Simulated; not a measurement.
in.yaml

```yaml
crystal:
  periodic: [false, false, false]
  atoms:
    - {symbol: N, position_ang: [0.000000, -0.484969, 1.254083]}
    - {symbol: Si, position_ang: [0.000000, 0.524235, 0.018749]}
    - {symbol: N, position_ang: [0.000000, -0.526367, -1.454098]}
    - {symbol: H, position_ang: [0.000000, -0.553520, 2.257049]}
basis:
  gaussian: {orbitals: cc-pVDZ}
total_charge: 1
magnetization: {spin_polarized: false, initial_magnetization: 2}
hamiltonian: {xc: {name: r2SCAN}}
correlation: {method: bccd_t, electrons: valence}
accuracy: high
```

```sh
$ dft run in.yaml --threads 1 --pin off --events-out ev --progress --plain --max-ram 2393MiB
```

(1) Roughly how long does this take on 1 thread of Arm Neoverse V1, shared host, and how much host memory?

```
1091 factors; integrals over basis functions are off by at most 3.6e-9 eV
mean field evaluation 1: about -10832.5965 eV, gradient 9.6e1 eV
mean field evaluation 2: about -10832.5938 eV, gradient 9.6e1 eV
mean field evaluation 4: about -10825.1326 eV, gradient 7.8e1 eV
mean field evaluation 8: about -10857.4241 eV, gradient 2.4e-1 eV
mean field evaluation 16: about -10857.4166 eV, gradient 2.9e-8 eV
mean field evaluation 32: about -10823.8104 eV, gradient 7.3e1 eV
mean field -10857.41663711 eV, -399.0027019924 hartree, gradient 3.0e-8 eV, S^2 2.000000; 0 other end points of the search recorded, 0 dependent functions left out
unrestricted determinant -10829.97486020 eV, -397.9942352918 hartree, S^2 2.8811
7 core orbitals not correlated: weight in the atoms' cores, before any rotation towards them, 1.000 or more for the frozen orbitals, at most 0.000 for the correlated occupied ones
reference -10827.47422609 eV, -397.9023386832 hartree; 8, 6 occupied and 36, 38 virtual orbitals, 1091 factors
second order -11.55983226 eV of doubles, -0.72608488 eV of singles
cycle   1  -10.58502566 eV  change     1.7e0 eV  update   2.4e-1
cycle   2  -11.44401126 eV  change   -8.6e-1 eV  update   1.9e-1
cycle   3  -11.64272725 eV  change   -2.0e-1 eV  update   5.3e-2
cycle   4  -11.75843570 eV  change   -1.2e-1 eV  update   2.4e-2
...
cycle  40  -11.76322752 eV  change   -2.6e-8 eV  update   5.0e-8
cycle  41  -11.76322751 eV  change    7.1e-9 eV  update   2.9e-8
cycle  42  -11.76322751 eV  change  -3.2e-10 eV  update   1.9e-8
cycle  43  -11.76322750 eV  change    6.8e-9 eV  update   1.1e-8
cycle  44  -11.76322750 eV  change    6.4e-9 eV  update   7.7e-9
cycle  45  -11.76322750 eV  change   -4.0e-9 eV  update   5.2e-9
cycle  46  -11.76322750 eV  change    2.6e-9 eV  update   3.4e-9
cycle  47  -11.76322750 eV  change   -2.5e-9 eV  update   2.5e-9
cycle  48  -11.76322750 eV  change   -1.2e-9 eV  update   1.9e-9
cycle  49  -11.76322750 eV  change   5.7e-10 eV  update   1.4e-9
perturbative correction -0.69476668 eV, -0.0255322047 hartree
Total energy: -10839.93222028 eV, -398.3601615252 hartree
```

Results:

(1) 17 s wall and 0.28 GiB.
